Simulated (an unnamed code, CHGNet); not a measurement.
## Trigonal Se: equilibrium volume per atom by level of theory

No measured value is used here.

| level (code) | value (Å³/atom) |
|---|---|
| CHGNet-r²SCAN | 32.65 |
| LDA (unnamed code) | 23.01 |
| PBE (unnamed code) | 29.85 |
| PBEsol (unnamed code) | 24.11 |
| RPBE (unnamed code) | 54.34 |
| PBE-D3(BJ) (unnamed code) | 24.49 |
| PBE-D4 (unnamed code) | 24.40 |
| PBEsol-D3(BJ) (unnamed code) | 22.37 |
| r²SCAN-D4 (unnamed code) | 27.52 |
| r²SCAN+rVV10 (unnamed code) | 26.84 |
| HSE06 (unnamed code) | 33.26 |

CHGNet-r²SCAN: the shape of the cell lies between those of PBE and HSE06. LDA: LDA has no dispersion term either, though it tends to give short spacings of layers, chains or molecules. PBE, RPBE, HSE06: the chains lie too far apart, where the minimum can be shallow. RPBE hardly binds the chains at all (bulk modulus below 1 GPa), so its volume is rough. PBE, PBEsol, RPBE, HSE06: the cell comes from a level without a dispersion term, which matters for the spacing of layers, chains or molecules. Cutoffs and k meshes differ between the levels. The unnamed code's density-functional and Hartree–Fock values are scalar-relativistic unless marked +SOC, with PAW data made under PBE.

Machine-learned potentials (CHGNet-r²SCAN) are trained on DFT data: a solid inside that data is no test of them.

The unnamed code is a first-principles code.
